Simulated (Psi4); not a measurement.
# SiH2Cl (chlorosilyl radical): USCAN/cc-pwCVTZ (sweep point 5)

Aim: the energy change on altering one bond length of SiH2Cl (chlorosilyl radical) at USCAN/cc-pwCVTZ (sweep point 5), from 2 runs. 

The results are computed with Psi4 1.11.

## Step 1: The molecule

SiH2Cl: 4 atoms, total charge 0, spin state doublet. SMILES: `[SiH2]Cl`. Geometry: relaxed at GFN2-xTB.

Bond lengths: Si1–Cl2 2.022 Å, Si1–H3 1.451 Å, Si1–H4 1.451 Å. Angles: Cl2–Si1–H3 110.3°, Cl2–Si1–H4 110.2°, H3–Si1–H4 114.9°.

## Step 2: A single-point energy at USCAN/cc-pwCVTZ (sweep point 5)

clh2si.dat reads:

```
memory 1600 MB

molecule m {
  0 2
  Si    -0.283580     0.237700     0.131590
  Cl     1.597690    -0.059610     0.811090
  H     -1.065000    -0.978280     0.263310
  H     -0.249110     0.800200    -1.205980
  symmetry c1
}

set globals {
  reference uks
  puream true
  scf_type pk
  dft_radial_points 99
  dft_spherical_points 590
  maxiter 150
}

e = energy("scan/cc-pwCVTZ")
print_variables()
```

Started as:

```sh
psi4 -i clh2si.dat -o clh2si.out -n 1
```

clh2si.out:

```text
[...]
  Running in c1 symmetry.
[...]
  Nuclear repulsion =   78.978688451799243
[...]
  Multiplicity = 2
[...]
  Nalpha       = 17
  Nbeta        = 16
[...]
    Number of basis functions: 146
[...]
   @UKS iter   1:  -750.91575900979717   -1.54876e-01   3.17533e-03 DIIS/ADIIS
[...]
   @UKS iter   8:  -750.97621365525481   -2.11951e-08   5.63989e-07 DIIS
[...]
   @S^2 Observed:                7.535825083E-01
[...]
    Orbital Energies [Eh]
    ---------------------
    Alpha Occupied:
       1A   -101.226024     2A    -65.873039     3A     -9.373459
       4A     -7.115145     5A     -7.111068     6A     -7.109891
       7A     -5.239133     8A     -3.584985     9A     -3.582526
      10A     -3.579202    11A     -0.804969    12A     -0.514703
      13A     -0.379700    14A     -0.371316    15A     -0.334173
      16A     -0.303427    17A     -0.200757
    Alpha Virtual:
      18A     -0.024182    19A      0.021000    20A      0.029128
      21A      0.106781    22A      0.146727    23A      0.148865
      24A      0.181237    25A      0.195778    26A      0.220297
[...]
  @UKS Final Energy:  -750.97621365525481
   => Energetics <=
    Nuclear Repulsion Energy =             78.9786884517992434
    One-Electron Energy =               -1195.1293879469708372
    Two-Electron Energy =                 415.1731674631780038
    DFT Exchange-Correlation Energy =     -49.9986816232611417
    Empirical Dispersion Energy =           0.0000000000000000
    VV10 Nonlocal Energy =                  0.0000000000000000
    Total Energy =                       -750.9762136552548100
[...]
 Multipole Moments:
 ------------------------------------------------------------------------------------
     Multipole            Electronic (a.u.)      Nuclear  (a.u.)        Total (a.u.)
 ------------------------------------------------------------------------------------
 L = 1.  Multiply by 2.5417464519 to convert [e a0] to [Debye]
 Dipole X            :          3.0754268           -3.4048088           -0.3293821
 Dipole Y            :          0.1765101           -0.1734506            0.0030595
 Dipole Z            :          1.9158561           -2.0930649           -0.1772088
 Magnitude           :                                                    0.3740386
[...]
```

It took 31 s on 1 thread of Intel Xeon 6975P-C (Granite Rapids), shared host; peak memory 1.4 GiB.

## Step 3: The distorted shape at the same level

job.in reads:

```
memory 1600 mb

molecule geom {
  0 2
  Si    -0.290473     0.125212     0.399074
  Cl     1.590797    -0.172098     1.078574
  H     -1.071893    -1.090768     0.530794
  H     -0.249110     0.800200    -1.205980
  symmetry c1
}

set {
  reference            uks
  puream               true
  scf_type             pk
  dft_radial_points    99
  dft_spherical_points 590
  maxiter              150
}

energy("scan/cc-pwCVTZ")
```

Started as:

```sh
psi4 job.in job.out -n 1
```

job.out:

```text
[...]
  Running in c1 symmetry.
[...]
  Nuclear repulsion =   77.881143502080093
[...]
  Multiplicity = 2
[...]
  Nalpha       = 17
  Nbeta        = 16
[...]
    Number of basis functions: 146
[...]
   @UKS iter   1:  -750.90713485241417   -2.00973e-01   3.09171e-03 DIIS/ADIIS
[...]
   @UKS iter   8:  -750.96155326903795   -5.05967e-08   8.86075e-07 DIIS
[...]
   @S^2 Observed:                7.534871365E-01
[...]
    Orbital Energies [Eh]
    ---------------------
    Alpha Occupied:
       1A   -101.230713     2A    -65.890804     3A     -9.378052
       4A     -7.119792     5A     -7.115635     6A     -7.114486
       7A     -5.252817     8A     -3.598625     9A     -3.596296
      10A     -3.593333    11A     -0.808974    12A     -0.506091
      13A     -0.382514    14A     -0.355363    15A     -0.337659
      16A     -0.299862    17A     -0.204569
    Alpha Virtual:
      18A     -0.028606    19A     -0.020890    20A      0.025531
      21A      0.109462    22A      0.145095    23A      0.146325
      24A      0.177807    25A      0.192446    26A      0.221733
[...]
  @UKS Final Energy:  -750.96155326903795
   => Energetics <=
    Nuclear Repulsion Energy =             77.8811435020800928
    One-Electron Energy =               -1192.7874432896592225
    Two-Electron Energy =                 413.8799714300382107
    DFT Exchange-Correlation Energy =     -49.9352249114970519
    Empirical Dispersion Energy =           0.0000000000000000
    VV10 Nonlocal Energy =                  0.0000000000000000
    Total Energy =                       -750.9615532690379496
[...]
 Multipole Moments:
 ------------------------------------------------------------------------------------
     Multipole            Electronic (a.u.)      Nuclear  (a.u.)        Total (a.u.)
 ------------------------------------------------------------------------------------
 L = 1.  Multiply by 2.5417464519 to convert [e a0] to [Debye]
 Dipole X            :          3.0957953           -3.3984518           -0.3026565
 Dipole Y            :         -0.0058621           -0.0697091           -0.0755711
 Dipole Z            :          2.3089212           -2.3397508           -0.0308296
 Magnitude           :                                                    0.3134684
[...]
```

Run time: 31 s. Hardware: 1 thread of Intel Xeon 6975P-C (Granite Rapids), shared host; peak memory 1.4 GiB.

## Step 4: Summary of results

Level: USCAN/cc-pwCVTZ (sweep point 5).

| quantity | value |
| --- | --- |
| first shape: total energy | -750.97621 Eh |
| first shape: dipole moment | 0.95 D |
| first shape: HOMO energy (highest over α and β) | -5.46 eV |
| first shape: LUMO energy (lowest over α and β) | -2.96 eV |
| first shape: ⟨S²⟩ | 0.754 |
| distorted shape: total energy | -750.96155 Eh |
| distorted shape: dipole moment | 0.80 D |
| distorted shape: HOMO energy (highest over α and β) | -5.57 eV |
| distorted shape: LUMO energy (lowest over α and β) | -3.13 eV |
| distorted shape: ⟨S²⟩ | 0.753 |
| energy change with the Si1–H4 bond stretched from 1.451 to 1.742 Å | 0.399 eV |

**Reading.** With the Si1–H4 bond stretched from 1.451 to 1.742 Å the energy rises by 0.40 eV (38.5 kJ/mol). The first shape isn't relaxed at this level, so the change isn't measured from a minimum.
